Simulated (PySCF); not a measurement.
# NEVPT2(11,10)/STO-3G run of CH2N (SMILES [H]/[C]=N\[H])

Aim: the energy change on altering one bond length of CH2N at NEVPT2(11,10)/STO-3G, from 2 runs. The job is set up through a Python script.

The results are computed with PySCF 2.14.0.

9 further runs of the same task are left out: 9 set aside as unsound or not needed.

## (1) The system as given

CH2N has 4 atoms, charge 0, and is taken as a doublet. SMILES: `[H]/[C]=N\[H]`. The coordinates come from a GFN2-xTB relaxation.

Bond lengths: C1–N2 1.210 Å, C1–H3 1.081 Å, N2–H4 1.023 Å. Angles: C1–N2–H4 130.6°, N2–C1–H3 137.7°.

## (2) A single-point energy at NEVPT2(11,10)/STO-3G

Contents of input.py:

```python
import numpy
from pyscf import gto, scf, mp, mcscf, mrpt

mol = gto.M(
    atom='''
C      0.727885    -0.439021     0.974192
N      0.467235     1.147442    -0.650708
H     -0.267226    -2.092172     1.643211
H     -0.927874     1.383752    -1.966676
''',
    verbose=4,
    max_memory=1860,
    spin=1,
    basis='sto-3g',
    unit='bohr',
)

mf = mol.ROHF()
mf.conv_tol = 1e-10
mf.kernel()
if not mf.converged:
    mf = mf.newton().run(mf.mo_coeff, mf.mo_occ)

pt = mp.MP2(scf.addons.convert_to_uhf(mf)).run()
noons, natorbs = mcscf.addons.make_natural_orbitals(pt)
print('natural occupations', numpy.round(noons[:40], 4))
cas = mcscf.CASSCF(mf, 10, 11)
cas.fix_spin_(ss=0.75)
cas.natorb = True
cas.kernel(natorbs)
e_pt2 = mrpt.NEVPT(cas).kernel()
e_final = cas.e_tot + e_pt2
print(f'total energy: {e_final:.8f} hartree')
```

Started as:

```console
$ OMP_NUM_THREADS=1 python input.py
```

The program printed:

```text
PySCF version 2.14.0

[INPUT] num. atoms = 4
[INPUT] num. electrons = 15
[INPUT] charge = 0
[INPUT] spin (= nelec alpha-beta = 2S) = 1
[INPUT] symmetry False subgroup None
[INPUT] Mole.unit = bohr
[INPUT] Symbol           X                Y                Z      unit          X                Y                Z       unit  Magmom
[INPUT]  1 C      0.385180154171  -0.232319908315   0.515520205461 AA    0.727885000000  -0.439021000000   0.974192000000 Bohr   0.0
[INPUT]  2 N      0.247250114144   0.607200157252  -0.344339844563 AA    0.467235000000   1.147442000000  -0.650708000000 Bohr   0.0
[INPUT]  3 H     -0.141409909365  -1.107129743725   0.869549813933 AA   -0.267226000000  -2.092172000000   1.643211000000 Bohr   0.0
[INPUT]  4 H     -0.491009775405   0.732250023965  -1.040720120463 AA   -0.927874000000   1.383752000000  -1.966676000000 Bohr   0.0

nuclear repulsion = 28.4305034237414
number of shells = 8
number of NR pGTOs = 36
number of NR cGTOs = 12
basis = sto-3g
ecp = {}

******** <class 'pyscf.scf.rohf.ROHF'> ********
method = ROHF
initial guess = minao
damping factor = 0
level_shift factor = 0
DIIS = <class 'pyscf.scf.diis.CDIIS'>
diis_start_cycle = 1
diis_space = 8
diis_damp = 0
SCF conv_tol = 1e-10
SCF conv_tol_grad = None
SCF max_cycles = 50
direct_scf = True
direct_scf_tol = 1e-13
num. doubly occ = 7  num. singly occ = 1
Set gradient conv threshold to 1e-05
init E= -92.4178274048909
  HOMO = 0.00798581643497975  LUMO = 0.18497283324184  gap/eV = 4.81606
cycle= 1 E= -92.1333336088101  delta_E= 0.284  |g|= 0.263  |ddm|= 1.97
[... 20 lines left out ...]
converged SCF energy = -92.167405695188
[... 32 lines left out ...]
sorting_mo_energy = False
[... 18 lines left out ...]
1-step CASSCF converged in   2 macro (  9 JK   3 micro) steps
[... 3 lines left out ...]
Natural orbital (expansion on meta-Lowdin AOs) in CAS space
[... 22 lines left out ...]
CASSCF energy = -92.3095460814214
CASCI E = -92.3095460814214  E(CI) = -31.8661002963534  S^2 = 0.7500000

******** <class 'pyscf.mrpt.nevpt2.NEVPT'> ********
NEVPT2 (6e+5e, 10o), ncore = 2, nvir = 0
root = 0
Natural occ [1.98816991 1.97993382 1.97583283 1.9665501  1.9079059  1.01810265
 0.09554411 0.02655521 0.02622055 0.01518492]
Natural orbital (expansion on meta-Lowdin AOs) in CAS space
               #1        #2        #3        #4        #5
0 C 1s          -0.00163  -0.00500   0.00704  -0.00377  -0.00001
0 C 2s          -0.43831  -0.51216  -0.00897  -0.18798  -0.00205
0 C 2px          0.01367   0.25153  -0.08371  -0.36124   0.33066
[... 8 lines of this table left out ...]
3 H 1s          -0.30398   0.23768   0.43423   0.25557  -0.00011
               #6        #7        #8        #9        #10
0 C 1s          -0.00155  -0.00000  -0.00557  -0.00387  -0.00091
0 C 2s           0.39730   0.00140   0.42057   0.39681   0.13393
0 C 2px          0.62261  -0.39140  -0.32696  -0.15300   0.13624
[... 8 lines of this table left out ...]
3 H 1s           0.25330  -0.00110   0.43820  -0.55145  -0.19203
<CAS-nat-orb|mo-hf>  3      3       -0.98550276
<CAS-nat-orb|mo-hf>  4      4       -0.92318158
<CAS-nat-orb|mo-hf>  5      5       -0.93606711
<CAS-nat-orb|mo-hf>  6      6       -0.92970163
<CAS-nat-orb|mo-hf>  7      7       -0.99998211
<CAS-nat-orb|mo-hf>  8      8        0.99582635
<CAS-nat-orb|mo-hf>  9      9        0.99999846
<CAS-nat-orb|mo-hf>  10     11       0.94803902
<CAS-nat-orb|mo-hf>  11     10      -0.96287661
<CAS-nat-orb|mo-hf>  12     12       0.96133349
Sr    (-1)',   E = -0.00000000000000
Si    (+1)',   E = -0.00028152116549
Sijrs (0)  ,   E = 0.00000000000000
Sijr  (+1) ,   E = -0.00000000000000
Srsi  (-1) ,   E = -0.00000000000000
Srs   (-2) ,   E = 0.00000000000000
Sij   (+2) ,   E = -0.00014350114824
Sir   (0)' ,   E = -0.00000000000000
Nevpt2 Energy = -0.000425022313730
total energy: -92.30997110 hartree
```

Run time: 30 s. Hardware: 1 thread of Arm Neoverse V1, shared host; peak memory 0.17 GiB.

## (3) The distorted shape at the same level

Contents of run.py:

```python
import numpy
from pyscf import gto, scf, mp, mcscf, mrpt

molecule = gto.M(
    atom='''
C    1.271083  -0.382379   1.351168
N    1.133153   0.457141   0.491308
H    0.744493  -1.257189   1.705198
H   -0.491010   0.732250  -1.040720
''',
    basis='sto-3g',
    verbose=3,
    spin=1,
    max_memory=1860,
)

myscf = scf.ROHF(molecule)
myscf.conv_tol = 1e-10
myscf.kernel()
if not myscf.converged:
    myscf = myscf.newton().run(myscf.mo_coeff, myscf.mo_occ)

pt = mp.MP2(scf.addons.convert_to_uhf(myscf)).run()
noons, natorbs = mcscf.addons.make_natural_orbitals(pt)
print('natural occupations', numpy.round(noons[:40], 4))
cas = mcscf.CASSCF(myscf, 10, 11)
cas.fix_spin_(ss=0.75)
cas.natorb = True
cas.kernel(natorbs)
e_pt2 = mrpt.NEVPT(cas).kernel()
e_final = cas.e_tot + e_pt2
print('Final energy', e_final)
```

Started as:

```console
$ OMP_NUM_THREADS=1 python run.py
```

The program printed:

```text
converged SCF energy = -92.1064832229343
E(UMP2) = -92.280939977185  E_corr = -0.174456754250699
E(SCS-UMP2) = -92.280022988842  E_corr = -0.173539765907734
natural occupations [2.     2.     1.9949 1.9886 1.9771 1.9248 1.9167 1.0002 0.0871 0.0781
 0.0229 0.0098]
CASSCF energy = -92.2929991822347
CASCI E = -92.2929991822347  E(CI) = -30.0175022145926  S^2 = 0.7500000
Sr    (-1)',   E = -0.00000000000000
Si    (+1)',   E = -0.00019766299568
Sijrs (0)  ,   E = 0.00000000000000
Sijr  (+1) ,   E = -0.00000000000000
Srsi  (-1) ,   E = -0.00000000000000
Srs   (-2) ,   E = 0.00000000000000
Sij   (+2) ,   E = -0.00012545468262
Sir   (0)' ,   E = -0.00000000000000
Nevpt2 Energy = -0.000323117678299
Final energy -92.29332229991303
```

Wall time 31 s (1 thread of Arm Neoverse V1, shared host); peak memory 0.17 GiB.

## (4) What came out

Level: NEVPT2(11,10)/STO-3G.

| quantity | value |
| --- | --- |
| first shape: total energy | -92.30997 Eh |
| first shape: dipole moment (Hartree–Fock density) | 1.89 D |
| distorted shape: total energy | -92.29332 Eh |
| distorted shape: dipole moment (Hartree–Fock density) | 2.15 D |
| energy change with the N2–H4 bond stretched from 1.023 to 2.250 Å | 0.453 eV |

In words: With the N2–H4 bond stretched from 1.023 to 2.250 Å the energy rises by 0.45 eV (10.4 kcal/mol). The first shape isn't relaxed at this level, so the change isn't measured from a minimum. The minimal basis adds a large error of its own. Mulliken charges (first shape) of the mean-field density run from -0.34 on N2 to +0.19 on H4; they depend strongly on the basis. Mulliken charges (distorted shape) of the mean-field density run from -0.13 on N2 to +0.14 on H3; they depend strongly on the basis.
